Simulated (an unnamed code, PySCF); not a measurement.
Molecule: sum formula LiNH₃F (charge 0, singlet). 
Structure (B3LYP-D3(BJ)/def2-TZVP (unnamed code) minimum search):
```
N
H 1 1.0158
H 1 1.0158 2 106.65
H 1 1.0158 2 106.65 3 -113.69
Li 1 2.0489 2 112.16 4 -123.16
F 5 1.5909 3 158.85 1 -180.00
```


Wanted: enthalpy of formation at 298 K (from the atomisation energy, B3LYP-D3(BJ)/def2-TZVP harmonic zero-point and thermal terms from PySCF, and the atoms' enthalpies of formation in the G2/97 table; no spin-orbit terms, and no core term in the frozen-core levels), in kcal/mol. Correlated levels leave the core frozen unless marked. UHF or UKS for open shells. No spin-orbit coupling. No relativistic terms. The coupled-cluster limit lacks core correlation, which all-electron functionals hold. CBS(X,Y): correlation extrapolated as X^-3; Hartree-Fock from the larger set.

```tsv
level	program	enthalpy of formation at 298 K (kcal/mol)	minus last row
HF/STO-3G	unnamed code	52.7	161.8
revPBE/def2-TZVPD	unnamed code	-98.2	10.9
M06-L-D4/def2-TZVPD	PySCF + dftd4	-97.4	11.7
wB97X-V/def2-TZVPD	unnamed code	-106.0	3.1
MP2/STO-3G	unnamed code	-20.5	88.6
MP2/def2-TZVPP	unnamed code	-98.9	10.2
RI-MP2/def2-TZVPPD	unnamed code	-101.5	7.6
SCS-MP2/def2-SVPD	unnamed code	-94.5	14.6
CCSD/def2-TZVPP	unnamed code	-87.8	21.3
CCSD(T)/CBS(def2-TZVPP,def2-QZVPP)	unnamed code	-109.1	0.0
```
